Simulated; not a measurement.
Ideal-gas functions of F2H2Si, SMILES `F[SiH2]F` at 298.15 K and 1 bar, from a frequency run at PBE0-D4/def2-TZVP.

Molar mass 68.1 g/mol, point group C2v (symmetry number 2), electronic degeneracy 1, moments of inertia 20.606, 65.624, 80.023 u Å². Harmonic wavenumbers (cm⁻¹, unscaled): 316, 709, 729, 871, 901, 980, 984, 2283, 2294.

Use S(trans) = R[1.5 ln M + 2.5 ln T − 1.1517]; rotational temperatures θ = 24.2544 K / I; S(rot) = R[ln(√π/σ · √(T³/θAθBθC)) + 1.5]; for each mode x = 1.438777 ν̃/T, S = R[x/(eˣ − 1) − ln(1 − e⁻ˣ)] and H = RT x/(eˣ − 1); 1 cm⁻¹ = 0.0119627 kJ/mol; R = 8.31446 J/(mol·K).

By hand: the entropy, in J/(mol·K).

Translation 161.5. Rotation: θ = 1.1771, 0.3696, 0.3031 K, giving 90.9. Vibration, mode by mode: 5.57, 1.24, 1.14, 0.66, 0.58, 0.42, 0.42, 0.00, 0.00, in all 10.0. Electronic 0.0. Sum 262.4 J/(mol·K).

By hand: H − E and G − E in kJ/mol, counted from the electronic energy.

Zero-point energy ½ × 10067 × 0.0119627 = 60.2; thermal vibration 2.1; translation, rotation and pV give 4 RT = 9.9. H − E = 72.2 kJ/mol, and G − E = 72.2 − 298.15 × 262.4/1000 = -6.0 kJ/mol.

Vibration gives 4 % of the entropy.

Wall times of runs on this molecule (5 atoms): PBE0-D4/def2-TZVP relaxation, 2.6 s; PBE0-D4/def2-TZVP vibrational analysis, 4.1 s. They ran on 4 threads of Arm Neoverse V2. The hosts were shared, so the times are rough. The program was a development build.
